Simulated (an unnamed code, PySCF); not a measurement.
**What different calculations give for HBe+ (SMILES [BeH+])**

**Molecular properties.** Highest occupied level: -20.35 eV (HF/def2-TZVPD, PySCF) [1]. Highest occupied level: -20.32 eV (HF/def2-TZVPD, PySCF) [2]. Highest occupied level: -15.84 eV (PBE/def2-TZVPD, PySCF) [2]. Highest occupied level: -15.85 eV (PBE/def2-TZVPD, PySCF) [1]. Highest occupied level: -17.11 eV (PBE0/def2-TZVPD, PySCF) [2]. Mean static polarisability: 11.4 bohr³ (HF/def2-TZVPD, PySCF) [1]. Mean static polarisability: 11.5 bohr³ (HF/def2-TZVPD, PySCF) [2]. Mean static polarisability: 13.0 bohr³ (PBE/def2-TZVPD, PySCF) [1]. Mean static polarisability: 13.1 bohr³ (PBE/def2-TZVPD, PySCF) [2]. Mean static polarisability: 12.5 bohr³ (PBE0/def2-TZVPD, PySCF) [2]. Orbital gap: 12.48 eV (HF/def2-TZVPD, PySCF) [2]. Orbital gap: 12.51 eV (HF/def2-TZVPD, PySCF) [1]. Orbital gap: 4.36 eV (PBE/def2-TZVPD, PySCF) [1]. Orbital gap: 4.35 eV (PBE/def2-TZVPD, PySCF) [2]. Orbital gap: 6.56 eV (PBE0/def2-TZVPD, PySCF) [2]. Vertical electron affinity (to the doublet; negative means unbound): 8.28 eV (CCSD(T)/CBS(def2-TZVPPD,def2-QZVPPD), the unnamed code) [3]. Vertical ionisation energy (to the doublet): 20.48 eV (CCSD(T)/CBS(def2-TZVPPD,def2-QZVPPD), the unnamed code) [3].

[1] gas phase, geometry r2SCAN-D4/def2-TZVPD. [2] gas phase, geometry PBE0-D3(BJ)/def2-TZVPD. [3] geometry B3LYP-D3(BJ)/def2-TZVP (unnamed code). Frozen core, no spin-orbit coupling.

Each value carries the errors of the level beside it; levels differ from row to row.
